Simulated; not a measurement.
in.yaml

```yaml
crystal:
  periodic: [false, false, false]
  atoms:
    - {symbol: Ge, position_ang: [0.000000, -0.142838, 0.680081]}
    - {symbol: Na, position_ang: [0.000000, 0.388875, -2.162651]}
    - {symbol: H, position_ang: [0.000000, 1.424276, 0.315239]}
basis:
  gaussian: {orbitals: cc-pVDZ}
magnetization: {spin_polarized: false}
correlation: {method: ccsdt_q, electrons: outside_noble_gas}
```

```sh
$ dft run in.yaml --threads 1 --pin off --events-out ev --progress --plain --max-ram 2393MiB
```

Log:

```
967 factors; integrals over basis functions are off by at most 2.0e-7 eV
mean field evaluation 1: about -60891.1500 eV, gradient 4.8e0 eV
mean field evaluation 2: about -60891.1657 eV, gradient 4.8e0 eV
mean field evaluation 4: about -60891.3287 eV, gradient 3.3e-1 eV
mean field evaluation 8: about -60891.3307 eV, gradient 1.0e-3 eV
mean field evaluation 16: about -60886.3972 eV, gradient 1.4e1 eV
mean field evaluation 32: about -60889.7087 eV, gradient 6.7e0 eV
mean field evaluation 64: about -60891.1921 eV, gradient 1.5e0 eV
mean field evaluation 96: about -60889.4847 eV, gradient 9.8e0 eV
mean field evaluation 128: about -60889.3725 eV, gradient 3.9e0 eV
mean field evaluation 160: about -60880.9732 eV, gradient 1.3e1 eV
mean field -60891.33072480 eV, -2237.7151305100 hartree, gradient 5.4e-6 eV, S^2 0.000000; 7 other end points of the search recorded, 0 dependent functions left out; unrestricted orbitals would lower it
...
determinant -60891.33072480 eV, -2237.7151305100 hartree, with singles and doubles -60894.36969428 eV, -2237.8268105787 hartree
determinant -60889.96826048 eV, -2237.6650608699 hartree, with singles and doubles -60892.79552464 eV, -2237.7689609112 hartree
19 core orbitals not correlated: weight in the atoms' cores, before any rotation towards them, 1.000 or more for the frozen orbitals, at most 0.000 for the correlated occupied ones
reference -60891.33072480 eV, -2237.7151305100 hartree; 3, 3 occupied and 28, 28 virtual orbitals, 967 factors
second order -2.35015107 eV of doubles, -0.00000000 eV of singles
...
cycle  13  -3.14989363 eV  change   -1.1e-4 eV  update   7.7e-5
cycle  14  -3.14994653 eV  change   -5.3e-5 eV  update   3.2e-5
cycle  15  -3.14993769 eV  change    8.8e-6 eV  update   1.4e-5
cycle  16  -3.14992268 eV  change    1.5e-5 eV  update   8.5e-6
cycle  17  -3.14992158 eV  change    1.1e-6 eV  update   3.5e-6
cycle  18  -3.14992156 eV  change    1.4e-8 eV  update   1.9e-6
cycle  19  -3.14992194 eV  change   -3.7e-7 eV  update   1.0e-6
cycle  20  -3.14992228 eV  change   -3.4e-7 eV  update   5.7e-7
cycle  21  -3.14992238 eV  change   -9.6e-8 eV  update   4.2e-7
cycle  22  -3.14992242 eV  change   -4.3e-8 eV  update   2.7e-7
perturbative correction -0.00886061 eV, -0.0003256214 hartree
Total energy: -60894.48950783 eV, -2237.8312136452 hartree
```

The T1 diagnostic is 0.026.

For the same geometry and basis RCCSDTQ lies 2.0 meV lower. RHF is unstable: UHF (⟨S²⟩ = 0.93) lies 0.50 eV below the lowest RHF solution. Higher spins weren't run at this geometry and may lie near or lower.

Ran on 1 thread of Arm Neoverse V1, shared host: 4.3 s wall, 0.12 GiB peak host memory.
